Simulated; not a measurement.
in.yaml

```yaml
crystal:
  periodic: [false, false, false]
  atoms:
    - {symbol: Se, position_ang: [0.000000, 0.000000, 0.000000]}
    - {symbol: Na, position_ang: [0.000000, 0.000000, 4.148000]}
basis:
  gaussian: {orbitals: def2-mTZVP}
total_charge: 1
magnetization: {spin_polarized: false, initial_magnetization: 2}
hamiltonian: {xc: r2scan}
correlation: {method: sc_nevpt2, electrons: outside_noble_gas, active_space: {window: {electrons: 4, orbitals: 4}}}
accuracy: high
```

```sh
$ dft run in.yaml --threads 1 --pin off --events-out ev --progress --plain --max-ram 2393MiB
```

Problem. What does the program do with this input?

Solution. Refused. The input was made wrong on purpose (active space on a functional), so the run isn't a sound calculation of what was asked.
```
Error: invalid value for `correlation.active_space`: it starts from restricted Hartree–Fock orbitals; set hamiltonian.xc: hf without magnetization.spin_polarized
```

The calculation behind this (2 atoms in its input) lasted 0.03 s of wall time on one thread of Arm Neoverse V1. The host was shared with other jobs. The program was a development build.
